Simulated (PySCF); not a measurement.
Molecule: SMILES ClC(Cl)Cl, CHCl3.

Geometry:
```csv
atom,x (Å),y (Å),z (Å)
Cl1,0.362,-1.622,-0.509
C2,0.005,-0.003,0.102
Cl3,1.206,1.167,-0.449
Cl4,-1.629,0.501,-0.338
H5,0.057,-0.043,1.195
```

Spin–spin couplings on one PBE0-D3(BJ)/def2-SVP geometry, PySCF, gas phase, non-relativistic, equivalent pairs averaged; isotopes ¹³C, ¹H; functional B3LYP.

Q: How do the couplings (Hz) change with the basis set? Times are CPU seconds on shared hosts with different chips, so compare them loosely. Far from the basis limit: pcJ-0, 6-31G*, cc-pVTZ, def2-TZVP.

A: 
```
    basis set  functions  ¹J(C2,H5)  core-s
        pcJ-0         67      175.5     2.1
       6-31G*         70      210.2       2
        pcJ-1        130      220.2       6
      cc-pVTZ        146      198.6     5.6
    def2-TZVP        148      209.5     5.8
        pcJ-2        237      220.3      11
aug-cc-pVTZ-J        270      222.8      14
```

The Fermi-contact term samples the wavefunction at the nucleus, which is why sets with added tight s functions (names with J) are made for couplings.
